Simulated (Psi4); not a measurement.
# SCAN/cc-pVTZ (density fitting, sweep point 3) run of Al2H6 ((H2Al-mu-H)2)

What is the vertical ionisation energy of Al2H6 ((H2Al-mu-H)2) at SCAN/cc-pVTZ (density fitting, sweep point 3)? The job is set up through a Python script.

The calculation is run with Psi4 1.11.

**1. Starting point**

Al2H6 has 8 atoms, charge 0, and is taken as a singlet. The shape comes from GFN2-xTB, which is rough for such elements, and wasn't checked as a minimum.

Some angles: Al1–Al5–H4 45.3°, Al1–Al5–H6 149.7°, Al1–Al5–H7 87.6°, Al5–Al1–H8 45.3°, H2–Al1–Al5 150.1°, H3–Al1–Al5 87.5°, H4–Al5–H6 117.4°, H4–Al5–H7 106.0°, H6–Al5–H7 122.7°, H2–Al1–H3 122.4°.

**2. The energy at SCAN/cc-pVTZ (density fitting, sweep point 3)**

The input, calc.py:

```python
import psi4

psi4.set_memory(1600000000)
psi4.set_num_threads(1)
psi4.core.set_output_file('output.dat', False)

m = psi4.geometry("""
0 1
Al    -0.352220     0.504670    -1.140050
H     -0.405500     1.657990    -2.182450
H     -1.047740    -0.865200    -1.376770
H     -0.714070     0.919060     0.615110
Al     0.405410    -0.405650     1.163050
H      1.156470    -0.196140     2.508820
H     -0.298360    -1.740920     0.792220
H      1.256010     0.126190    -0.379940
symmetry c1
""")

psi4.set_options({
    'reference': 'rks',
    'puream': True,
    'scf_type': 'df',
    'dft_radial_points': 99,
    'dft_spherical_points': 590,
})

energy_value = psi4.energy('scan/cc-pVTZ', molecule=m)
print(f'total energy {energy_value:.8f} hartree = {energy_value * 27.211386:.5f} eV')
for k, v in sorted(psi4.core.scalar_variables().items()):
    print(f'{k:45s} {v:18.10f}')
```

Command:

```console
python calc.py
```

output.dat:

```text
[...]
  Running in c1 symmetry.
[...]
  Nuclear repulsion =   78.024575075679223
[...]
  Multiplicity = 1
[...]
  Nalpha       = 16
  Nbeta        = 16
[...]
    Number of basis functions: 152
[...]
   @DF-RKS iter   1:  -488.37987069373810   -4.16826e-01   2.25882e-03 ADIIS/DIIS
[...]
   @DF-RKS iter   6:  -488.45754250968156   -5.26713e-07   8.19747e-07 DIIS
[...]
    Orbital Energies [Eh]
    ---------------------
    Doubly Occupied:
       1A    -55.753790     2A    -55.753634     3A     -4.078938
       4A     -4.078779     5A     -2.617603     6A     -2.617441
       7A     -2.614299     8A     -2.613747     9A     -2.610458
      10A     -2.610231    11A     -0.474797    12A     -0.362420
      13A     -0.315753    14A     -0.315527    15A     -0.302824
      16A     -0.262402
[...]
  @DF-RKS Final Energy:  -488.45754250968156
   => Energetics <=
    Nuclear Repulsion Energy =             78.0245750756792233
    One-Electron Energy =                -832.9184089052148465
    Two-Electron Energy =                 305.9739992122417789
    DFT Exchange-Correlation Energy =     -39.5377078923876795
    Empirical Dispersion Energy =           0.0000000000000000
    VV10 Nonlocal Energy =                  0.0000000000000000
    Total Energy =                       -488.4575425096815593
[...]
 Multipole Moments:
 ------------------------------------------------------------------------------------
     Multipole            Electronic (a.u.)      Nuclear  (a.u.)        Total (a.u.)
 ------------------------------------------------------------------------------------
 L = 1.  Multiply by 2.5417464519 to convert [e a0] to [Debye]
 Dipole X            :          0.3599434           -0.1859853            0.1739581
 Dipole Y            :          0.6740091           -0.3462355            0.3277737
 Dipole Z            :          0.1568998           -0.0804310            0.0764688
 Magnitude           :                                                    0.3788726
[...]
```

On the terminal:

```text
total energy -488.45754251 hartree = -13291.60673 eV
CURRENT ENERGY                                   -488.4575425097
CURRENT REFERENCE ENERGY                         -488.4575425097
DD SOLVATION ENERGY                                 0.0000000000
DFT FUNCTIONAL TOTAL ENERGY                      -488.4575425097
DFT TOTAL ENERGY                                 -488.4575425097
DFT VV10 ENERGY                                     0.0000000000
DFT XC ENERGY                                     -39.5377078924
GRID ELECTRONS ALPHA                               15.9999972670
GRID ELECTRONS BETA                                15.9999972670
GRID ELECTRONS TOTAL                               31.9999945339
NUCLEAR REPULSION ENERGY                           78.0245750757
ONE-ELECTRON ENERGY                              -832.9184089052
PCM POLARIZATION ENERGY                             0.0000000000
PE ENERGY                                           0.0000000000
SCF ITERATION ENERGY                             -488.4575425097
SCF ITERATIONS                                      6.0000000000
SCF TOTAL ENERGY                                 -488.4575425097
TWO-ELECTRON ENERGY                               305.9739992122
XC GRID RADIAL POINTS                              99.0000000000
XC GRID SPHERICAL POINTS                          590.0000000000
XC GRID TOTAL POINTS                           443528.0000000000
```

It took 67 s on 1 thread of Intel Xeon Platinum 8259CL at 2.50GHz (Skylake/Cascade Lake), shared host; peak memory 1.4 GiB.

**3. The doublet cation, same level**

The input, run.py:

```python
import psi4

psi4.set_memory('1600 MB')
psi4.set_num_threads(1)
psi4.core.set_output_file('output.dat', False)

mol = psi4.geometry("""
1 2
Al    -0.352220     0.504670    -1.140050
H     -0.405500     1.657990    -2.182450
H     -1.047740    -0.865200    -1.376770
H     -0.714070     0.919060     0.615110
Al     0.405410    -0.405650     1.163050
H      1.156470    -0.196140     2.508820
H     -0.298360    -1.740920     0.792220
H      1.256010     0.126190    -0.379940
symmetry c1
""")

psi4.set_options({
    'reference': 'uks',
    'puream': True,
    'scf_type': 'df',
    'dft_radial_points': 99,
    'dft_spherical_points': 590,
    'maxiter': 150,
})

result = psi4.energy("scan/cc-pVTZ", molecule=mol)
print(f'total energy {result:.8f} hartree = {result * 27.211386:.5f} eV')
for k, v in sorted(psi4.core.scalar_variables().items()):
    print(f'{k:45s} {v:18.10f}')
```

Command:

```console
python run.py
```

output.dat:

```text
[...]
  Running in c1 symmetry.
[...]
  Nuclear repulsion =   78.024575075679223
[...]
  Multiplicity = 2
[...]
  Nalpha       = 16
  Nbeta        = 15
[...]
    Number of basis functions: 152
[...]
   @DF-UKS iter   1:  -488.05879360067445   -9.57487e-02   1.72951e-03 ADIIS/DIIS
[...]
   @DF-UKS iter   9:  -488.09303339290750   -3.45867e-08   8.69312e-07 DIIS
[...]
   @S^2 Observed:                7.649528205E-01
[...]
    Orbital Energies [Eh]
    ---------------------
    Alpha Occupied:
       1A    -55.984150     2A    -55.983988     3A     -4.307287
       4A     -4.307106     5A     -2.844808     6A     -2.844640
       7A     -2.842831     8A     -2.842613     9A     -2.840594
      10A     -2.839972    11A     -0.690210    12A     -0.597551
      13A     -0.555713    14A     -0.531858    15A     -0.518014
      16A     -0.508046
    Alpha Virtual:
      17A     -0.245755    18A     -0.235506    19A     -0.200933
      20A     -0.180830    21A     -0.178772    22A     -0.134213
      23A     -0.120399    24A     -0.093734    25A     -0.072717
[...]
  @DF-UKS Final Energy:  -488.09303339290750
   => Energetics <=
    Nuclear Repulsion Energy =             78.0245750756792233
    One-Electron Energy =                -825.7059539574155451
    Two-Electron Energy =                 298.8185820920983815
    DFT Exchange-Correlation Energy =     -39.2302366032695389
    Empirical Dispersion Energy =           0.0000000000000000
    VV10 Nonlocal Energy =                  0.0000000000000000
    Total Energy =                       -488.0930333929075005
[...]
 Multipole Moments:
 ------------------------------------------------------------------------------------
     Multipole            Electronic (a.u.)      Nuclear  (a.u.)        Total (a.u.)
 ------------------------------------------------------------------------------------
 L = 1.  Multiply by 2.5417464519 to convert [e a0] to [Debye]
 Dipole X            :          0.1203305           -0.1859853           -0.0656548
 Dipole Y            :          0.2180119           -0.3462355           -0.1282236
 Dipole Z            :          0.0487319           -0.0804310           -0.0316991
 Magnitude           :                                                    0.1475014
[...]
```

On the terminal:

```text
total energy -488.09303339 hartree = -13281.68794 eV
CURRENT ENERGY                                   -488.0930333929
CURRENT REFERENCE ENERGY                         -488.0930333929
DD SOLVATION ENERGY                                 0.0000000000
DFT FUNCTIONAL TOTAL ENERGY                      -488.0930333929
DFT TOTAL ENERGY                                 -488.0930333929
DFT VV10 ENERGY                                     0.0000000000
DFT XC ENERGY                                     -39.2302366033
GRID ELECTRONS ALPHA                               15.9999975090
GRID ELECTRONS BETA                                14.9999965639
GRID ELECTRONS TOTAL                               30.9999940729
NUCLEAR REPULSION ENERGY                           78.0245750757
ONE-ELECTRON ENERGY                              -825.7059539574
PCM POLARIZATION ENERGY                             0.0000000000
PE ENERGY                                           0.0000000000
SCF ITERATION ENERGY                             -488.0930333929
SCF ITERATIONS                                      9.0000000000
SCF TOTAL ENERGY                                 -488.0930333929
TWO-ELECTRON ENERGY                               298.8185820921
XC GRID RADIAL POINTS                              99.0000000000
XC GRID SPHERICAL POINTS                          590.0000000000
XC GRID TOTAL POINTS                           443528.0000000000
```

Run time: 2.1 min. Hardware: 1 thread of Intel Xeon Platinum 8259CL at 2.50GHz (Skylake/Cascade Lake), shared host; peak memory 1.4 GiB.

**4. What came out**

Level: SCAN/cc-pVTZ (density fitting, sweep point 3).

| quantity | value |
| --- | --- |
| singlet Al2H6: total energy | -488.45754 Eh |
| singlet Al2H6: dipole moment | 0.96 D |
| singlet Al2H6: HOMO energy | -7.14 eV |
| singlet Al2H6: LUMO energy | -1.52 eV |
| singlet Al2H6: HOMO–LUMO gap | 5.62 eV |
| doublet cation: total energy | -488.09303 Eh |
| doublet cation: HOMO energy (highest over α and β) | -13.71 eV |
| doublet cation: LUMO energy (lowest over α and β) | -12.66 eV |
| doublet cation: ⟨S²⟩ | 0.765 |
| vertical ionisation energy (to the doublet cation) | 9.919 eV |

What this shows: The vertical ionisation energy comes to 9.92 eV (229 kcal/mol). −ε(HOMO) before ionisation, 7.14 eV, is 2.78 eV below this ionisation energy.
